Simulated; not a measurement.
From input file to script: NaO.

```yaml
crystal:
  periodic: [false, false, false]
  atoms:
    - { symbol: Na, position_ang: [0.0, 0.0, 0.0] }
    - { symbol: O, position_ang: [0.0, 0.0, 2.175] }
basis:
  gaussian: { orbitals: pcseg-2 }
hamiltonian:
  xc: revpbe0
magnetization:
  spin_polarized: true
  initial_magnetization: 1.0
output:
  forces: true
```

On the command line:
```console
$ dft run input.yaml --threads 1 --pin off --max-ram 4096MiB --backend cpu --events-out ev --progress --plain --runs-dir out
Engine: dft, aarch64-unknown-linux-gnu
Functional definition: revPBE0
  parameter a = 0.25
  parameter kappa = 1.245
  parameter beta = 0.06672455060314922
  exchange = (1 - a)*pbe_x(kappa = kappa, mu = beta*pi^2/3) + a*exact_x
  correlation = pbe_c(beta = beta)
368 factors; their error is unknown
mean field evaluation 1: about -6455.7787 eV, gradient 3.0e1 eV
mean field evaluation 2: about -6367.5034 eV, gradient 1.0e2 eV
mean field evaluation 4: about -6459.5950 eV, gradient 2.0e0 eV
mean field evaluation 8: about -6459.6564 eV, gradient 6.5e-2 eV
mean field evaluation 16: about -6459.6564 eV, gradient 7.1e-6 eV
mean field -6459.65641958 eV, -237.3879949071 hartree, gradient 8.3e-6 eV, S^2 0.760222; 1 other end points of the search recorded, 0 dependent functions left out
the calculation of the forces begins
reference -6459.65646389 eV, -237.3879965355 hartree; 10, 9 occupied and 39, 40 virtual orbitals, 368 factors
Total energy: -6459.65646389 eV, -237.3879965355 hartree
Atom 0 at     0.000000     0.000000     0.000000 Å, force    -0.000000    -0.000000     0.638680 eV/Å
Atom 1 at     0.000000     0.000000     2.175000 Å, force    -0.000000    -0.000000    -0.638680 eV/Å
Dipole moment:     0.000000     0.000000    -1.721874 e Å
```

The script, `run_energy.py`:
```python
import warnings

import dft as az
import numpy as np

GEOMETRY = """
Na    0.00000    0.00000    0.00000
O     0.00000    0.00000    2.17500
"""

warnings.simplefilter("ignore", az.DeckWarning)

system = az.Crystal.molecule()
for line in GEOMETRY.strip().splitlines():
    symbol, *xyz = line.split()
    system = system.atom(symbol, [float(v) for v in xyz])

setup = (
    system.calculation()
    .basis(gaussian="pcseg-2")
    .functional("REVPBE0")
    .spin("collinear", total=1)
    .forces()
)
out = setup.run(threads=1, pin="off")
report = out.report

print(f"E = {report['free_energy_ev']:.6f} eV = {report['free_energy_ev'] / 27.211386246:.7f} Ha")
print("converged:", report["converged"], " doubts:", report["published_state_doubts"] or "none")

symbols = [site.symbol for site in system.cartesian_sites]
forces = np.array(report["forces_ev_ang"])
print("largest force", round(float(np.linalg.norm(forces, axis=1).max()), 4), "eV/A, rms", round(float(np.sqrt((forces ** 2).mean())), 4))

charges = report["charge_distribution"]
print("dipole moment", round(4.803205 * float(np.linalg.norm(charges["dipole_moment_e_ang"])), 3), "D")
print("Mulliken:", [(s, round(q, 3)) for s, q in zip(symbols, charges["mulliken_charges_e"])])
```

```console
$ python run_energy.py
E = -6459.656464 eV = -237.3879965 Ha
converged: True  doubts: none
largest force 0.6387 eV/A, rms 0.3687
dipole moment 8.271 D
Mulliken: [('Na', 0.716), ('O', -0.716)]
```

Total energies depend on the basis set; only differences at equal settings carry meaning. The geometry is a force-field or estimated start, not a minimum of this method, and the basis set is short of its limit. The species is open-shell (spin multiplicity 2). The spin state was assumed, and another may lie lower. The whole script took 2.6 s on 1 thread of Arm Neoverse V1, on a shared host, peak memory 0.18 GiB.

(Lines on the test bed's own set-up are left out of the output.)
